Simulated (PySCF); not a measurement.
Ionisation of methylenecyclopropane

System: methylenecyclopropane, `C=C1CC1` (C4H6). Coordinates in Å; atoms count from 1 in this order:
```
C     1.6144   -0.4783   -0.0332
C     0.3463   -0.1011   -0.0106
C    -1.0669   -0.4768   -0.0342
C    -0.6315    0.9842    0.0560
H     2.4244    0.2555    0.0124
H     1.8895   -1.5351   -0.0986
H    -1.5037   -0.9392    0.8580
H    -1.5031   -0.8257   -0.9769
H    -0.7745    1.6187   -0.8259
H    -0.7751    1.5057    1.0090
```

Energies: ωB97X-D3(BJ)/ma-def2-TZVP (PySCF, density fitting, integration grid level 2) on PBE0-D3(BJ)/def2-SVP structures. The prefix ma- adds one diffuse s and one diffuse p function on all atoms but H. Zero-point and thermal terms (298.15 K, 1 bar) come from unscaled PBE0-D3(BJ)/def2-SVP harmonic frequencies, with soft modes damped to free rotors in the entropy.

Frontier levels of the parent: HOMO -9.81 eV, LUMO 1.38 eV.

Oxidation to the radical cation:
* Vertical ionisation energy (electronic): 9.71 eV
* Adiabatic ionisation energy (with zero-point energy): 9.27 eV
* Adiabatic, electronic part: 9.37 eV
* Vertical gap at the product's structure: 8.61 eV
* Inner reorganisation energy (four-point): 1107 meV
* Relaxation of product / of parent: 349 / 758 meV
* ⟨S²⟩ of the product: 0.762
* Largest spin populations: C1 0.48, C2 0.35
* Largest changes of atomic charge: C1 0.23, C2 0.20, H (on C1) 0.09, H (on C1) 0.09
* Distances that move most (Å): C3–C4 1.527 → 1.494; C1–C2 1.323 → 1.354; C2–C3 1.463 → 1.472; C2–C4 1.462 → 1.472
* Potential in DMSO: 6.76 V absolute, 2.23 V against Fc+/Fc computed at 4.53 V (solvation -8 → -248 kJ/mol)

Solvents are IEF-PCM continua (electrostatics only, gas-phase structures); absolute potentials refer to an electron at rest in vacuum. Fc+/Fc in DMSO, 4.53 V, is ωB97X-D3(BJ)/ma-def2-TZVP on PBE0-D3(BJ)/def2-SVP structures with GFN2-xTB thermal terms. Benchmark calculations put it near 5.0 V in acetonitrile and DMSO, so it is about 0.5 V low, and the value against it can read up to that much too high.

Measured values (NIST Chemistry WebBook, evaluated or the median of agreeing entries): vertical ionisation energy 9.59 eV (computed 9.71, difference 0.13).

Differences come from unrounded values, so a last digit can differ from that of the printed terms.

Run time: the PySCF run behind this (10 atoms in its input) took 9.6 min of wall time on one thread of Arm Neoverse N1, with a peak memory of 0.66 GiB. The host was shared with other jobs.
